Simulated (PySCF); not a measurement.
The vertical singlet excitations below were computed for one of the candidates. Level of theory: TDDFT CAM-B3LYP/def2-SVPD, vertical, gas phase, core orbitals frozen in the response in PySCF. Geometries: GFN2-xTB, one conformer each.

| state | E (eV) | λ (nm) | f |
| --- | --- | --- | --- |
| S1 | 6.46 | 191.9 | 0.048 |
| S2 | 6.50 | 190.7 | 0.044 |
| S3 | 7.14 | 173.6 | 0.014 |
| S4 | 7.18 | 172.7 | 0.082 |
| S5 | 7.63 | 162.5 | 0.047 |
| S6 | 7.68 | 161.5 | 0.056 |
| S7 | 8.10 | 153.0 | 0.023 |
| S8 | 8.15 | 152.2 | 0.0098 |

Task: Which candidate is it? All have the formula C5H11P.
A. `C1PCCCC1`
B. `C=CP(C)CC`
C. `C=P1(CC)CC1`
D. `[H]/P=C(/C)C(C)C`
E. `C=P[C@H](C)CC`

Result: A. Its S1, at 6.46 eV, is the highest among the candidates; the nearest of the others has S1 at 5.49 eV. S1 is HOMO→LUMO+1 (80%), HOMO→LUMO+4 (12%). Löwdin shares by element: HOMO phosphorus 59%, carbon 19% or more, hydrogen 6% or more (atoms not listed hold the other 16%); LUMO carbon 34% or more (atoms not listed hold the other 66%). At the same level the other candidates give, for their lowest levels:
- `C=P[C@H](C)CC`: 4.50 eV (f 0.007); 5.62 eV (f 0.201); 6.37 eV (f 0.007); 6.94 eV (f 0.021); 7.38 eV (f 0.037); T1 2.89 eV; HOMO -8.57, LUMO -0.33 eV
- `C=CP(C)CC`: 5.49 eV (f 0.010); 6.68 eV (f 0.072); 6.96 eV (f 0.078); 7.00 eV (f 0.042); 7.28 eV (f 0.291); T1 4.42 eV; HOMO -7.94, LUMO 0.92 eV
- `[H]/P=C(/C)C(C)C`: 4.82 eV (f 0.007); 5.26 eV (f 0.291); 6.28 eV (f 0.012); 6.70 eV (f 0.003); 7.11 eV (f 0.017); T1 2.71 eV; HOMO -8.05, LUMO -0.15 eV
- `C=P1(CC)CC1`: 4.76 eV (f 0.159); 5.18 eV (f 0.015); 5.63 eV (f 0.049); 5.95 eV (f 0.011); 6.12 eV (f 0.006); T1 3.54 eV; HOMO -6.51, LUMO 1.13 eV
Triplets come from the Tamm–Dancoff approximation.

Timing: 5 timed runs behind this (TDDFT CAM-B3LYP/def2-SVPD; inputs of 17 atoms) took 38 to 91 s of wall time each (median 40 s), on one thread of Arm Neoverse V1 or Arm Neoverse V2 (where recorded). Some hosts were shared, so the times are rough.
